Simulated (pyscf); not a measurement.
HO–PH–O–SiH₃ (SMILES OPO[SiH3]) + H₂ (SMILES [H][H]) → H₃Si–O–PH₂ (SMILES [SiH3]OP) + H₂O (SMILES O), a four-centre exchange (singlet surface; O–P, H–H broken, H–P, H–O formed). PySCF, gas phase, ωB97X-D3(BJ)/def2-SVP geometries. Energies in kJ/mol from the separated reactants.

Small-basis levels: PySCF, no dispersion term, spherical d functions. AM1 to PM7: differences of heats of formation from MOPAC, which are fitted to 298 K values and so differ in kind from electronic energies by zero-point and thermal terms. Cost: rough CPU time at the saddle relative to B3LYP/6-31G*, from one job on a shared machine.

| level | barrier | reaction energy | cost |
|---|---|---|---|
| HF/3-21G | 316.9 | +41.3 | 0.05 |
| HF/6-31G* | 345.7 | +12.1 | 0.09 |
| MP2/6-31G* | 301.6 | +49.1 | 0.1 |
| B3LYP/3-21G | 223.2 | +65.9 | 0.8 |
| B3LYP/6-31G* | 257.0 | +36.2 | 1 |
| PBE/def2-SVP | (withheld) | +22.0 | 2 |
| B3LYP/def2-SVP | (withheld) | +17.0 | 1 |
| AM1 | 374.3 | +92.9 | – |
| PM6 | 380.7 | +142.7 | – |
| ωB97M-D3(BJ)/def2-TZVP | (withheld) | +24.3 | – |

Q: Some entries are withheld; supply them.

A: 
- PBE/def2-SVP, barrier: 190.9
- B3LYP/def2-SVP, barrier: 228.3
- ωB97M-D3(BJ)/def2-TZVP, barrier: 245.9

Against the last row the barrier runs from -55.0 (PBE/def2-SVP) to +134.7 kJ/mol (PM6). ωB97M-D3(BJ)/def2-TZVP has limits of its own. HO–PH–O–SiH₃ lies 67.3 kJ/mol over its isomer HO–SiH₂–O–PH₂ (electronic energy, ωB97M-D3(BJ)/def2-TZVP). H₃Si–O–PH₂ lies 23.9 kJ/mol over its isomer HO–SiH₂–PH₂ (electronic energy, ωB97M-D3(BJ)/def2-TZVP). One saddle was located; it need not be the lowest between these sides.
